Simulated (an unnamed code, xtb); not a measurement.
Zero-point energy: GFN2-xTB against CCSD(T) for 8 period-3 main-group species (kcal/mol; each level at its own relaxed geometries; xtb for GFN1-xTB, GFN2-xTB; the unnamed code for the rest; where no basis is named, def2-TZVP; correlated levels with the program's default frozen cores; DFT functionals carry a dispersion term only where D3 is named; B3LYP without a tag has the VWN-RPA local term).

```tsv
species	quantity	GFN2-xTB	GFN1-xTB	B3LYP/6-31G*	CCSD(T)	GFN2-xTB − CCSD(T)
[SH3]+, singlet	harmonic zero-point energy	14.33	16.03	16.63	16.36	-2.03
SiCl2, singlet	harmonic zero-point energy	1.50	1.71	1.69	1.78	-0.28
SiH2, singlet	harmonic zero-point energy	7.24	7.15	7.34	7.43	-0.18
[AlHCl]+, singlet	harmonic zero-point energy	5.39	4.63	4.94	5.02	+0.37
[AlH2]+, singlet	harmonic zero-point energy	6.87	6.82	7.50	7.41	-0.54
SiHF, singlet	harmonic zero-point energy	5.21	4.92	5.30	5.38	-0.18
[PH4]+, singlet	harmonic zero-point energy	20.56	21.46	22.40	22.25	-1.70
[SiH2F]+, singlet	harmonic zero-point energy	10.78	10.16	11.70	11.68	-0.90
```

Over these rows GFN2-xTB lies above CCSD(T) in 1 and below it in 7. Mean signed difference -0.68 kcal/mol (median -0.41), mean absolute 0.77 kcal/mol. Range: -2.03 ([SH3]+, singlet) to +0.37 ([AlHCl]+, singlet); the mean absolute value is 8.0 % of the mean CCSD(T) value. Mean absolute difference of the other levels: GFN1-xTB 0.55, B3LYP/6-31G* 0.11. Closest to frozen-core CCSD(T)/def2-TZVP on these rows: B3LYP/6-31G* (levels within 20 % of the best count alike).

CCSD(T) is a level with limits of its own, so these are differences from it and not errors. How the rows were picked: each rests on the lowest structure that CCSD(T) found for a species, here main-group singlets alone, and only if it has the bonds drawn (isomer and cluster sets apart). 29 such values of this class stand on points that pass the checks (modes over 15 cm⁻¹, clear bonding, no singlet with degenerate open orbitals and, where defined, T1 under 0.022 for singlets or 0.03 for open shells and <S²> within 0.1 of the pure value); d metals and atoms beyond krypton are not taken. For 25 of them GFN2-xTB reaches like points (same bonds, angles within 12°, torsions within 30°, angle sums at three-coordinate atoms within 8°) that pass too; the other 4 are left out, so the spread may be understated. These 8, one a species, are a random draw from those not tabulated elsewhere. Differences are taken before rounding.

SiCl2, singlet, SiH2, singlet, SiHF, singlet: The log notes that the restricted HF determinant, a minimum among restricted ones, is lowered by spin polarisation, as is common in HF with low-lying triplets, stretched bonds or diradicals.
SiHF, singlet: The run left the line of its start without a push: numerical noise or an electronic solution of lower symmetry bent it.
